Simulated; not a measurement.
Two structures of C3H6O2, singlet, reached by relaxing down either side of one saddle point (PBE0-D4/def2-TZVP). Energies are electronic, without zero-point energy. Computed with an electronic-structure code (basis: def2-TZVPP and def2-QZVPP); correlated methods freeze the cores. Extrapolation: Hartree–Fock as exp(−7.88 √X), correlation as X^−2.97. First:

O1  (-1.372, -1.193, -1.139)
C2  (-0.248, -1.004, -1.506)
H3  (0.263, -1.593, -2.282)
O4  (0.578, -0.063, -1.060)
C5  (0.067, 0.803, -0.032)
H6  (0.650, 1.718, -0.132)
H7  (-0.982, 1.019, -0.244)
C8  (0.232, 0.189, 1.336)
H9  (-0.369, -0.717, 1.430)
H10  (1.278, -0.058, 1.528)
H11  (-0.097, 0.897, 2.100)
(Å)

Second:

```xyz
11
angstrom
O -1.0546 -1.1744 -0.8460
C -0.0311 -1.4579 -1.6443
H -0.3260 -2.2227 -2.3779
O 1.0576 -0.9623 -1.5857
C -0.0113 1.5268 0.6913
H 0.4857 1.6717 -0.2623
H -0.8295 2.1976 0.9308
C 0.3773 0.5743 1.5289
H -0.7639 -0.4936 -0.2064
H 1.2028 -0.0857 1.2832
H -0.1070 0.4265 2.4884
```

(1) Which bonds change from the first to the second?

(2) Give the saddle point's structure and its height above each. (Judge from chemistry; the value comes from the calculation.)

No T1 diagnostic of these runs exceeds 0.022.

## Answers

(1) C₃H₆O₂ (CCOC=O) → CH₂O₂ ([O][CH][OH]) + C₂H₄ (C=C); bonds formed: O1–H9; bonds broken: O4–C5, C8–H9.

(2) By the calculation: 226.6 kJ/mol above the first and 168.0 kJ/mol above the second (CCSD(T) at an estimated basis limit (MP2 extrapolated from triple and quadruple zeta, plus CCSD(T) − MP2 in triple zeta)).
```
atom    x (Å)    y (Å)    z (Å)
  O1  -0.5914  -1.6414  -0.3091
  C2  -0.2519  -1.0579  -1.3741
  H3  -0.0731  -1.6913  -2.2630
  O4  -0.0885   0.1736  -1.5023
  C5   0.2306   1.1304   0.1822
  H6   1.1945   1.4066  -0.2258
  H7  -0.5763   1.8066  -0.0682
  C8   0.1284   0.2815   1.2832
  H9  -0.3008  -0.7769   0.5781
 H10   1.0471  -0.0576   1.7509
 H11  -0.7186   0.4263   1.9483
```

Labels in which every atom is bracketed show which atoms are joined, not bond orders.

For scale, one of the runs: CCSD(T)/def2-TZVPP, 239 basis functions, launched by `dft run in.yaml --threads 4 --pin off --events-out ev --progress --plain --max-ram 9574MiB`. Hardware: 4 CPU threads of a Oxide Virtual Turin-like, shared host. Wall time 120 s; peak host memory 5 GiB.
